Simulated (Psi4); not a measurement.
# B97-2/aug-cc-pVDZ (density fitting) run of BH4O− (SMILES [BH3-]O)

What is the energy change on altering one bond length of BH4O− at B97-2/aug-cc-pVDZ (density fitting)? 

Program for the calculation: Psi4 1.11.

3 further runs of the same task are left out: 3 set aside as unsound or not needed.

## 1. The molecule

BH4O− has 6 atoms, charge -1, and is taken as a singlet. As SMILES, `[BH3-]O`. The coordinates come from a GFN2-xTB (4 decimals) relaxation.

Bond lengths: B1–O2 1.506 Å, B1–H3 1.247 Å, B1–H4 1.218 Å, B1–H5 1.246 Å, O2–H6 0.957 Å. Angles: B1–O2–H6 105.4°, O2–B1–H3 110.8°, O2–B1–H4 108.0°, O2–B1–H5 110.8°, H3–B1–H4 109.7°, H3–B1–H5 107.7°, H4–B1–H5 109.8°.

## 2. Energy and gradient at B97-2/aug-cc-pVDZ (density fitting)

The input, bh4o.sdf:

```

     RDKit          3D

  6  5  0  0  0  0  0  0  0  0999 V2000
   -0.0747   -0.1737   -0.3164 B   0  0  0  0  0  0  0  0  0  0  0  0
   -0.0135    1.0162    0.6040 O   0  0  0  0  0  0  0  0  0  0  0  0
    1.0627   -0.6505   -0.4997 H   0  0  0  0  0  0  0  0  0  0  0  0
   -0.5423    0.1952   -1.3793 H   0  0  0  0  0  0  0  0  0  0  0  0
   -0.7890   -1.0725    0.1690 H   0  0  0  0  0  0  0  0  0  0  0  0
    0.3568    0.6853    1.4224 H   0  0  0  0  0  0  0  0  0  0  0  0
  2  1  1  0
  3  1  1  0
  4  1  1  0
  5  1  1  0
  6  2  1  0
M  CHG  1   1  -1
M  END
$$$$
```

The input, run.py:

```python
import psi4
from rdkit import Chem

psi4.set_memory(1600000000)
psi4.set_num_threads(1)
psi4.set_output_file('bh4o.out', False)

rd = Chem.SDMolSupplier('bh4o.sdf', removeHs=False, sanitize=False)[0]
xyz = rd.GetConformer().GetPositions()
atoms = '\n'.join(f'{a.GetSymbol()} {x:.4f} {y:.4f} {z:.4f}' for a, (x, y, z) in zip(rd.GetAtoms(), xyz))
geom = psi4.geometry('-1 1\n' + atoms + '')

options = {'basis': 'aug-cc-pVDZ'}
psi4.set_options(options)

E = psi4.gradient('b97-2', molecule=geom)
print('gradient / Eh bohr^-1')
print(E.np.round(6))
```

Command:

```console
python run.py
```

bh4o.out:

```text
[...]
  Running in c1 symmetry.
[...]
  Nuclear repulsion =   33.272241891205077
[...]
  Multiplicity = 1
[...]
  Nalpha       = 9
  Nbeta        = 9
[...]
    Number of basis functions: 82
[...]
   @DF-RKS iter   1:  -102.14127652528917   -3.96747e-01   9.77945e-03 ADIIS/DIIS
[...]
   @DF-RKS iter  11:  -102.49141493447667   -3.19744e-12   3.35443e-09 DIIS
[...]
    Orbital Energies [Eh]
    ---------------------
    Doubly Occupied:
       1A    -18.909382     2A     -6.492319     3A     -0.759507
       4A     -0.293467     5A     -0.213390     6A     -0.125830
       7A     -0.123000     8A     -0.054838     9A     -0.019159
[...]
  @DF-RKS Final Energy:  -102.49141493447667
   => Energetics <=
    Nuclear Repulsion Energy =             33.2722418912050770
    One-Electron Energy =                -209.3777009611535505
    Two-Electron Energy =                  85.0583447364636527
    DFT Exchange-Correlation Energy =     -11.4443006009918555
    Empirical Dispersion Energy =           0.0000000000000000
    VV10 Nonlocal Energy =                  0.0000000000000000
    Total Energy =                       -102.4914149344766656
[...]
 Multipole Moments:
 ------------------------------------------------------------------------------------
     Multipole            Electronic (a.u.)      Nuclear  (a.u.)        Total (a.u.)
 ------------------------------------------------------------------------------------
 L = 1.  Multiply by 2.5417464519 to convert [e a0] to [Debye]
 Dipole X            :         -0.0158280            0.2395468            0.2237188
 Dipole Y            :          2.4950875           -1.8370258            0.6580617
 Dipole Z            :          1.5340431           -0.4963591            1.0376840
 Magnitude           :                                                    1.2489529
[...]
  -Total Gradient:
     Atom            X                  Y                   Z
    ------   -----------------  -----------------  -----------------
       1       -0.001951530805     0.001341441395    -0.004215771338
       2       -0.000983970916    -0.005082537596    -0.005960982728
       3       -0.004993344665     0.002985652220     0.002099816726
       4        0.004002251483    -0.002190696039     0.009662511727
       5        0.003658411126     0.005013099837    -0.001031182275
       6        0.000265431914    -0.002084829834    -0.000573286832
[...]
```

Standard output:

```text
gradient / Eh bohr^-1
[[-0.001952  0.001341 -0.004216]
 [-0.000984 -0.005083 -0.005961]
 [-0.004993  0.002986  0.0021  ]
 [ 0.004002 -0.002191  0.009663]
 [ 0.003658  0.005013 -0.001031]
 [ 0.000265 -0.002085 -0.000573]]
```

Run time: 14 s. Hardware: 1 thread of Intel Xeon Platinum 8259CL at 2.50GHz (Skylake/Cascade Lake), shared host; peak memory 0.58 GiB.

## 3. The distorted shape

The input, bh4o.dat:

```
memory 1.6 GB

molecule {
  -1 1
  B     -0.037642    -0.206763    -0.234584
  O      0.023478     0.983107     0.685816
  H      1.099768    -0.683593    -0.417904
  H     -0.505272     0.162087    -1.297434
  H     -0.751972    -1.105593     0.250866
  H      0.356770     0.685330     1.422430
}

set globals {
  basis aug-cc-pVDZ
}

gradient('b97-2')
print_variables()
```

Command:

```console
psi4 -i bh4o.dat -o bh4o.out -n 1
```

bh4o.out:

```text
[...]
  Running in c1 symmetry.
[...]
  Nuclear repulsion =   33.819044359942879
[...]
  Multiplicity = 1
[...]
  Nalpha       = 9
  Nbeta        = 9
[...]
    Number of basis functions: 82
[...]
   @DF-RKS iter   1:  -102.12944584809237   -3.63188e-01   9.94316e-03 DIIS/ADIIS
[...]
   @DF-RKS iter  11:  -102.48016142789129   -2.85638e-12   3.25130e-09 DIIS
[...]
    Orbital Energies [Eh]
    ---------------------
    Doubly Occupied:
       1A    -18.897657     2A     -6.492396     3A     -0.784565
       4A     -0.304527     5A     -0.215971     6A     -0.127274
       7A     -0.124369     8A     -0.055843     9A     -0.020490
[...]
  @DF-RKS Final Energy:  -102.48016142789129
   => Energetics <=
    Nuclear Repulsion Energy =             33.8190443599428789
    One-Electron Energy =                -210.3559395221537329
    Two-Electron Energy =                  85.5432246488762189
    DFT Exchange-Correlation Energy =     -11.4864909145566703
    Empirical Dispersion Energy =           0.0000000000000000
    VV10 Nonlocal Energy =                  0.0000000000000000
    Total Energy =                       -102.4801614278912893
[...]
 Multipole Moments:
 ------------------------------------------------------------------------------------
     Multipole            Electronic (a.u.)      Nuclear  (a.u.)        Total (a.u.)
 ------------------------------------------------------------------------------------
 L = 1.  Multiply by 2.5417464519 to convert [e a0] to [Debye]
 Dipole X            :          0.0119910            0.2082242            0.2202152
 Dipole Y            :          2.4685750           -1.8090621            0.6595129
 Dipole Z            :          1.5942535           -0.5655241            1.0287294
 Magnitude           :                                                    1.2416667
[...]
  -Total Gradient:
     Atom            X                  Y                   Z
    ------   -----------------  -----------------  -----------------
       1       -0.000946964603    -0.000577384231    -0.002693183150
       2        0.052473197439    -0.050146915909     0.113908283317
       3       -0.005102597191     0.002690735327     0.001786800554
       4        0.003889205215    -0.001401878661     0.009851900937
       5        0.003648750296     0.004742006683    -0.001375965719
       6       -0.053964251760     0.044680297311    -0.121493530780
[...]
```

Run time: 14 s. Hardware: 1 thread of Intel Xeon Platinum 8259CL at 2.50GHz (Skylake/Cascade Lake), shared host; peak memory 0.54 GiB.

## 4. Summary of results

Level: B97-2/aug-cc-pVDZ (density fitting).

| quantity | value |
| --- | --- |
| first shape: total energy | -102.49141 Eh |
| first shape: HOMO energy | -0.52 eV |
| first shape: LUMO energy | 3.55 eV |
| first shape: HOMO–LUMO gap (to an unbound level, set by the basis) | 4.07 eV |
| first shape: largest force on an atom | 0.549 eV/Å |
| distorted shape: total energy | -102.48016 Eh |
| distorted shape: HOMO energy | -0.56 eV |
| distorted shape: LUMO energy | 3.56 eV |
| distorted shape: HOMO–LUMO gap (to an unbound level, set by the basis) | 4.12 eV |
| distorted shape: largest force on an atom | 7.212 eV/Å |
| energy change with the O2–H6 bond shortened from 0.957 to 0.862 Å | 0.306 eV |

**Reading.** With the O2–H6 bond shortened from 0.957 to 0.862 Å the energy rises by 0.31 eV (7.1 kcal/mol). The first shape isn't relaxed at this level, so the change isn't measured from a minimum. The largest force (first shape) is 0.55 eV/Å: the shape isn't a stationary point for this species at this level.
